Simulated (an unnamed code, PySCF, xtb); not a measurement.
Bonds broken one at a time in the series C F-H. Isolated molecules, 0 K electronic values unless said otherwise. Strings in code marks are SMILES.

Quantity: homolytic bond dissociation enthalpy at 298 K (no spin–orbit term), in kJ/mol. Thermal and zero-point terms are GFN2-xTB rigid-rotor harmonic values (xtb).

Level 1: frozen-core CCSD(T)/cc-pVTZ // B3LYP-D3(BJ)/def2-TZVP (unnamed code)
Level 2: PBE-D3(BJ)/def2-TZVP // B3LYP-D3(BJ)/def2-TZVP (PySCF)
Level 3: B3LYP/3-21G // B3LYP-D3(BJ)/def2-TZVP (PySCF)
Level 4: BP86/6-31G* // B3LYP-D3(BJ)/def2-TZVP (PySCF)

```tsv
species	level 1	level 2	level 3	level 4
F–C bond of `FC(F)(F)F`, giving `F[C](F)F` and `[F]`	538.7	547.3	531.7	567.1
C–F bond of `CF`, giving `[CH3]` and `[F]`	447.5	482.6	426.6	480.9
F–C bond of `FC(F)F`, giving `F[CH]F` and `[F]`	525.2	540.6	502.6	553.1
F–C bond of `FCF`, giving `[CH2]F` and `[F]`	490.4	515.3	461.1	519.5
```
